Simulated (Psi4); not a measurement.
# PBE0/def2-SVP run of SF2 (sulfur difluoride)

Aim: the vertical ionisation energy of SF2 (sulfur difluoride) at PBE0/def2-SVP, from 2 runs. 

Program for the calculation: Psi4 1.11.

4 further runs of the same task are left out: 4 set aside as unsound or not needed. Runs told in other sessions of the task aren't counted.

## 1. The molecule

SF2 has 3 atoms, charge 0, and is taken as a singlet. As SMILES, `FSF`. Geometry: relaxed at PBE0-D4/def2-TZVP.

Bond lengths: F1–S2 1.590 Å, S2–F3 1.590 Å. Angles: F1–S2–F3 98.6°.

## 2. A single-point energy at PBE0/def2-SVP

Contents of calc.inp:

```
memory 1.6 GB

molecule {
  F      0.83174406     2.10978473     0.69050593
  S     -1.13759623     0.23910705    -0.59573616
  F      0.30583328    -2.34887288    -0.09476977
  units bohr
  symmetry c1
}

set basis def2-SVP
set reference rks
set puream true
set scf_type pk
set dft_radial_points 99
set dft_spherical_points 590
set d_convergence 1e-06
set e_convergence 1e-06

energy('pbe0')
```

Command:

```console
$ psi4 -i calc.inp -o calc.out -n 1
```

calc.out:

```text
[...]
  Running in c1 symmetry.
[...]
  Nuclear repulsion =  113.601141045020285
[...]
  Multiplicity = 1
[...]
  Nalpha       = 17
  Nbeta        = 17
[...]
    Number of basis functions: 46
[...]
   @RKS iter   1:  -597.15296076692402   -1.09807e-01   7.65639e-03 DIIS/ADIIS
[...]
   @RKS iter   7:  -597.19257450728549   -6.47810e-09   3.58828e-07 DIIS
[...]
    Orbital Energies [Eh]
    ---------------------
    Doubly Occupied:
       1A    -89.137530     2A    -24.811163     3A    -24.811091
       4A     -8.129737     5A     -6.075714     6A     -6.070922
       7A     -6.055786     8A     -1.281805     9A     -1.235709
      10A     -0.752286    11A     -0.579870    12A     -0.539144
      13A     -0.522068    14A     -0.471868    15A     -0.456775
      16A     -0.439369    17A     -0.259684
[...]
  @RKS Final Energy:  -597.19257450728549
   => Energetics <=
    Nuclear Repulsion Energy =            113.6011410450202845
    One-Electron Energy =               -1053.4900481735276117
    Two-Electron Energy =                 377.7089417006448002
    DFT Exchange-Correlation Energy =     -35.0126090794231004
    Empirical Dispersion Energy =           0.0000000000000000
    VV10 Nonlocal Energy =                  0.0000000000000000
    Total Energy =                       -597.1925745072855989
[...]
 Multipole Moments:
 ------------------------------------------------------------------------------------
     Multipole            Electronic (a.u.)      Nuclear  (a.u.)        Total (a.u.)
 ------------------------------------------------------------------------------------
 L = 1.  Multiply by 2.5417464519 to convert [e a0] to [Debye]
 Dipole X            :          0.3824213           -0.8932284           -0.5108071
 Dipole Y            :         -0.0715598            0.1671378            0.0955780
 Dipole Z            :         -0.0000000            0.0000000           -0.0000000
 Magnitude           :                                                    0.5196721
[...]
```

Wall time 4.8 s (1 thread of Intel Xeon Platinum 8259CL at 2.50GHz (Skylake/Cascade Lake), shared host); peak memory 0.41 GiB.

## 3. The doublet cation

Contents of f2s.in:

```
memory 1600 MB

molecule system {
  1 2
  F      0.83174406     2.10978473     0.69050593
  S     -1.13759623     0.23910705    -0.59573616
  F      0.30583328    -2.34887288    -0.09476977
  units au
  symmetry c1
}

set globals {
  basis                def2-SVP
  reference            uks
  puream               true
  scf_type             pk
  dft_radial_points    99
  dft_spherical_points 590
  d_convergence        1e-06
  e_convergence        1e-06
  maxiter              100
}

e = energy('pbe0')
```

Command:

```console
$ psi4 f2s.in f2s.out -n 1
```

f2s.out:

```text
[...]
  Running in c1 symmetry.
[...]
  Nuclear repulsion =  113.601141045020285
[...]
  Multiplicity = 2
[...]
  Nalpha       = 17
  Nbeta        = 16
[...]
    Number of basis functions: 46
[...]
   @UKS iter   1:  -596.74142512648041    3.01728e-01   9.07609e-03 DIIS/ADIIS
[...]
   @UKS iter   9:  -596.81768878761955   -7.48526e-09   3.66860e-07 DIIS
[...]
   @S^2 Observed:                7.539203700E-01
[...]
    Orbital Energies [Eh]
    ---------------------
    Alpha Occupied:
       1A    -89.556682     2A    -25.153337     3A    -25.153265
       4A     -8.540545     5A     -6.482142     6A     -6.480864
       7A     -6.476981     8A     -1.618400     9A     -1.566790
      10A     -1.111110    11A     -0.905323    12A     -0.867777
      13A     -0.867375    14A     -0.802927    15A     -0.772535
      16A     -0.772088    17A     -0.642648
    Alpha Virtual:
      18A     -0.384816    19A     -0.347207    20A      0.008619
      21A      0.208911    22A      0.216796    23A      0.217092
      24A      0.283900    25A      0.311039    26A      0.340881
[...]
  @UKS Final Energy:  -596.81768878761955
   => Energetics <=
    Nuclear Repulsion Energy =            113.6011410450202845
    One-Electron Energy =               -1041.5414164643398180
    Two-Electron Energy =                 365.8029535595040898
    DFT Exchange-Correlation Energy =     -34.6803669278042861
    Empirical Dispersion Energy =           0.0000000000000000
    VV10 Nonlocal Energy =                  0.0000000000000000
    Total Energy =                       -596.8176887876196588
  UHF NO Occupations:
  HONO-2 :   15  A 1.9998072
  HONO-1 :   16  A 1.9984339
[...]
 Multipole Moments:
 ------------------------------------------------------------------------------------
     Multipole            Electronic (a.u.)      Nuclear  (a.u.)        Total (a.u.)
 ------------------------------------------------------------------------------------
 L = 1.  Multiply by 2.5417464519 to convert [e a0] to [Debye]
 Dipole X            :         -0.1870932           -0.8932284           -1.0803216
 Dipole Y            :          0.0350033            0.1671378            0.2021411
 Dipole Z            :         -0.0000000            0.0000000           -0.0000000
 Magnitude           :                                                    1.0990705
[...]
```

It took 6.9 s on 1 thread of Intel Xeon Platinum 8259CL at 2.50GHz (Skylake/Cascade Lake), shared host; peak memory 0.41 GiB.

## 4. Summary of results

Level: PBE0/def2-SVP.

| quantity | value |
| --- | --- |
| singlet SF2: total energy | -597.19257 Eh |
| singlet SF2: dipole moment | 1.32 D |
| singlet SF2: HOMO energy | -7.07 eV |
| singlet SF2: LUMO energy | -1.26 eV |
| singlet SF2: HOMO–LUMO gap | 5.81 eV |
| doublet cation: total energy | -596.81769 Eh |
| doublet cation: HOMO energy (highest over α and β) | -17.49 eV |
| doublet cation: LUMO energy (lowest over α and β) | -13.26 eV |
| doublet cation: ⟨S²⟩ | 0.754 |
| vertical ionisation energy (to the doublet cation) | 10.201 eV |

What this shows: The vertical ionisation energy comes to 10.20 eV (984 kJ/mol). The negative HOMO energy of the first species, 7.07 eV, lies 3.13 eV below that difference.
